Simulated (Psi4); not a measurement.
**UPBE/aug-cc-pVDZ run of C2F3 (trifluorovinyl radical)**

Aim: the vertical electron affinity of C2F3 (trifluorovinyl radical) at UPBE/aug-cc-pVDZ, from 2 runs. 

Program for the calculation: Psi4 1.11.

7 further runs of the same task are left out: 7 that didn't finish.

## (1) The system as given

C2F3 has 5 atoms, charge 0, and is taken as a doublet. As SMILES, `F[C]=C(F)F`. Geometry: relaxed at PBE0-D4/def2-TZVP.

Bond lengths: F1–C2 1.297 Å, C2–C3 1.311 Å, C3–F4 1.317 Å, C3–F5 1.311 Å. Angles: F1–C2–C3 129.8°, C2–C3–F4 124.9°, C2–C3–F5 123.2°, F4–C3–F5 111.9°.

## (2) Energy and gradient at UPBE/aug-cc-pVDZ

File job.json:

```json
{
 "schema_name": "qcschema_input",
 "schema_version": 1,
 "molecule": {
  "schema_name": "qcschema_molecule",
  "schema_version": 2,
  "symbols": ["F", "C", "C", "F", "F"],
  "geometry": [1.09173258, -1.95297526, 2.85552735, 0.95797776, 0.07339696, 1.48479561, -0.23905035, 0.46838752, -0.64855401, -1.60365938, -1.22921015, -1.85319772, -0.2070006, 2.64040093, -1.83855234],
  "molecular_charge": 0,
  "molecular_multiplicity": 2,
  "fix_symmetry": "c1"
 },
 "driver": "gradient",
 "model": {
  "method": "pbe",
  "basis": "aug-cc-pVDZ"
 },
 "keywords": {
  "reference": "uks",
  "puream": true,
  "e_convergence": 1e-09,
  "d_convergence": 1e-08,
  "scf_type": "pk",
  "dft_radial_points": 99,
  "dft_spherical_points": 590,
  "maxiter": 100
 }
}
```

Started as:

```sh
$ psi4 --qcschema job.json -n 1 --memory 2200MB
```

stdout:

```text
[...]
  Running in c1 symmetry.
[...]
  Nuclear repulsion =  163.403943947903571
[...]
  Multiplicity = 2
[...]
  Nalpha       = 20
  Nbeta        = 19
[...]
    Number of basis functions: 115
[...]
   @UKS iter   1:  -375.13336181582008   -6.21617e-03   4.60316e-03 ADIIS/DIIS
[...]
   @UKS iter  14:  -375.27987218921726   -7.90124e-12   7.88400e-09 DIIS
[...]
   @S^2 Observed:                7.577141930E-01
[...]
    Orbital Energies [Eh]
    ---------------------
    Alpha Occupied:
       1A    -24.366921     2A    -24.345846     3A    -24.343157
       4A    -10.076567     5A    -10.021616     6A     -1.218135
       7A     -1.205513     8A     -1.159724     9A     -0.739777
      10A     -0.606609    11A     -0.562250    12A     -0.548146
      13A     -0.492041    14A     -0.464771    15A     -0.453589
      16A     -0.419204    17A     -0.406326    18A     -0.389525
      19A     -0.263090    20A     -0.239466
    Alpha Virtual:
      21A     -0.020159    22A     -0.019916    23A      0.001142
      24A      0.028591    25A      0.040419    26A      0.065114
[...]
  @UKS Final Energy:  -375.27987218921726
   => Energetics <=
    Nuclear Repulsion Energy =            163.4039439479035707
    One-Electron Energy =                -843.2947172714018507
    Two-Electron Energy =                 346.3700616354526574
    DFT Exchange-Correlation Energy =     -41.7591605011716496
    Empirical Dispersion Energy =           0.0000000000000000
    VV10 Nonlocal Energy =                  0.0000000000000000
    Total Energy =                       -375.2798721892172580
[...]
 Multipole Moments:
 ------------------------------------------------------------------------------------
     Multipole            Electronic (a.u.)      Nuclear  (a.u.)        Total (a.u.)
 ------------------------------------------------------------------------------------
 L = 1.  Multiply by 2.5417464519 to convert [e a0] to [Debye]
 Dipole X            :         -0.2160505            0.2658599            0.0498094
 Dipole Y            :         -0.2481802            0.2003523           -0.0478278
 Dipole Z            :         -0.2025684            0.3092400            0.1066716
 Magnitude           :                                                    0.1270721
[...]
  -Total Gradient:
     Atom            X                  Y                   Z
    ------   -----------------  -----------------  -----------------
       1       -0.001876069307     0.019527394002    -0.014147628922
       2       -0.010024465545    -0.014580830044    -0.007643438637
       3       -0.002036315675    -0.000433501516    -0.002995465501
       4        0.014395728576     0.018171705109     0.012558068756
       5       -0.000474102155    -0.022709928546     0.012218572107
[...]
```

The result, in JSON:

```text
{
 "driver": "gradient",
 "model": {
  "method": "pbe",
  "basis": "aug-cc-pVDZ"
 },
 "success": true,
 "return_result": [-0.0018760693065887311, 0.019527394001765952, -0.01414762892205651, -0.010024465545165201, -0.014580830043630033, -0.00764343863743186, -0.002036315674611506, -0.00043350151589528416, -0.0029954655013686923, 0.0143957285757437, 0.018171705108548042, 0.012558068756488239, -0.00047410215517283087, -0.02270992854596543, 0.012218572106531267],
 "properties": {
  "calcinfo_nbasis": 115,
  "calcinfo_nmo": 115,
  "calcinfo_nalpha": 20,
  "calcinfo_nbeta": 19,
  "calcinfo_natom": 5,
  "nuclear_repulsion_energy": 163.40394394790357,
  "return_energy": -375.27987218921726,
  "return_gradient": [-0.0018760693065887311, 0.019527394001765952, -0.01414762892205651, -0.010024465545165201, -0.014580830043630033, -0.00764343863743186, -0.002036315674611506, -0.00043350151589528416, -0.0029954655013686923, 0.0143957285757437, 0.018171705108548042, 0.012558068756488239, -0.00047410215517283087, -0.02270992854596543, 0.012218572106531267],
  "scf_one_electron_energy": -843.2947172714019,
  "scf_two_electron_energy": 346.37006163545266,
  "scf_xc_energy": -41.75916050117165,
  "scf_dipole_moment": [0.049809421526299746, -0.0478278053324539, 0.10667162186254209],
  "scf_total_energy": -375.27987218921726,
  "scf_total_gradient": [-0.0018760693065887311, 0.019527394001765952, -0.01414762892205651, -0.010024465545165201, -0.014580830043630033, -0.00764343863743186, -0.002036315674611506, -0.00043350151589528416, -0.0029954655013686923, 0.0143957285757437, 0.018171705108548042, 0.012558068756488239, -0.00047410215517283087, -0.02270992854596543, 0.012218572106531267],
  "scf_iterations": 14
 }
}
```

Run time: 33 s. Hardware: 1 thread of Intel Xeon 6975P-C (Granite Rapids), shared host; peak memory 0.77 GiB.

## (3) The singlet anion, same level

File c2f3.xyz:

```xyz
5
C2F3
F      0.577720    -1.033470     1.511080
C      0.506940     0.038840     0.785720
C     -0.126500     0.247860    -0.343200
F     -0.848620    -0.650470    -0.980670
F     -0.109540     1.397240    -0.972920
```

File job.py:

```python
import psi4

psi4.set_memory(2200000000)
psi4.set_num_threads(1)
psi4.set_output_file('psi4.out', False)

with open('c2f3.xyz') as f:
    atoms = ''.join(f.readlines()[2:])
mol = psi4.geometry('-1 1\n' + atoms + 'symmetry c1')

psi4.set_options({
    'basis': 'aug-cc-pVDZ',
    'reference': 'rks',
    'puream': True,
    'e_convergence': 1e-09,
    'd_convergence': 1e-08,
    'scf_type': 'pk',
    'dft_radial_points': 99,
    'dft_spherical_points': 590,
})

energy_value, wavefunction = psi4.gradient('pbe', return_wfn=True)
print('gradient / Eh bohr^-1')
print(energy_value.np.round(6))
print(f'energy = {wavefunction.energy():.10f} Eh')
```

Started as:

```sh
$ python job.py
```

psi4.out:

```text
[...]
  Running in c1 symmetry.
[...]
  Nuclear repulsion =  163.403943792540275
[...]
  Multiplicity = 1
[...]
  Nalpha       = 20
  Nbeta        = 20
[...]
    Number of basis functions: 115
[...]
   @RKS iter   1:  -374.96171296071100    1.65433e-01   7.03261e-03 ADIIS/DIIS
[...]
   @RKS iter  14:  -375.32912358685110   -1.64846e-12   2.86660e-09 DIIS
[...]
    Orbital Energies [Eh]
    ---------------------
    Doubly Occupied:
       1A    -24.116615     2A    -24.113703     3A    -24.090622
       4A     -9.800453     5A     -9.695013     6A     -0.988345
       7A     -0.936094     8A     -0.930626     9A     -0.463036
      10A     -0.365835    11A     -0.321176    12A     -0.295458
      13A     -0.259792    14A     -0.197532    15A     -0.194283
      16A     -0.187280    17A     -0.184384    18A     -0.164971
      19A      0.027385    20A      0.071638
[...]
  @RKS Final Energy:  -375.32912358685110
   => Energetics <=
    Nuclear Repulsion Energy =            163.4039437925402751
    One-Electron Energy =                -853.0555315428077847
    Two-Electron Energy =                 356.3691581111454525
    DFT Exchange-Correlation Energy =     -42.0466939477290751
    Empirical Dispersion Energy =           0.0000000000000000
    VV10 Nonlocal Energy =                  0.0000000000000000
    Total Energy =                       -375.3291235868510967
[...]
 Multipole Moments:
 ------------------------------------------------------------------------------------
     Multipole            Electronic (a.u.)      Nuclear  (a.u.)        Total (a.u.)
 ------------------------------------------------------------------------------------
 L = 1.  Multiply by 2.5417464519 to convert [e a0] to [Debye]
 Dipole X            :         -1.2335181            0.2658599           -0.9676582
 Dipole Y            :         -0.8739650            0.2003523           -0.6736127
 Dipole Z            :         -1.4664910            0.3092400           -1.1572510
 Magnitude           :                                                    1.6520733
[...]
  -Total Gradient:
     Atom            X                  Y                   Z
    ------   -----------------  -----------------  -----------------
       1        0.011152400290     0.082225513464    -0.029206234202
       2       -0.036911260765    -0.111604744923     0.004944204525
       3       -0.029390635654     0.031758428769    -0.064983687063
       4        0.049108819827     0.041874621002     0.054336991370
       5        0.006025245352    -0.044279341276     0.034898710376
[...]
```

The script printed:

```text
gradient / Eh bohr^-1
[[ 0.011152  0.082226 -0.029206]
 [-0.036911 -0.111605  0.004944]
 [-0.029391  0.031758 -0.064984]
 [ 0.049109  0.041875  0.054337]
 [ 0.006025 -0.044279  0.034899]]
energy = -375.3291235869 Eh
```

It took 25 s on 1 thread of Intel Xeon 6975P-C (Granite Rapids), shared host; peak memory 0.78 GiB.

## (4) What came out

At UPBE/aug-cc-pVDZ:

| quantity | value |
| --- | --- |
| doublet C2F3: total energy | -375.27987 Eh |
| doublet C2F3: dipole moment | 0.32 D |
| doublet C2F3: HOMO energy (highest over α and β) | -6.23 eV |
| doublet C2F3: LUMO energy (lowest over α and β) | -4.72 eV |
| doublet C2F3: ⟨S²⟩ | 0.758 |
| doublet C2F3: largest force on an atom | 1.356 eV/Å |
| singlet anion: total energy | -375.32912 Eh |
| singlet anion: HOMO energy | 1.95 eV |
| singlet anion: LUMO energy | 3.83 eV |
| singlet anion: HOMO–LUMO gap (to an unbound level, set by the basis) | 1.88 eV |
| singlet anion: largest force on an atom | 6.050 eV/Å |
| vertical electron affinity (to the singlet anion) | 1.340 eV |

**Reading.** At fixed nuclei the extra electron is bound by 1.34 eV (31 kcal/mol). The largest force (doublet C2F3) is 1.36 eV/Å: the shape isn't a stationary point for this species at this level. The HOMO (singlet anion) lies at positive energy, 1.95 eV, as semi-local functionals often give for anions; only total energies tell whether the electron is bound.
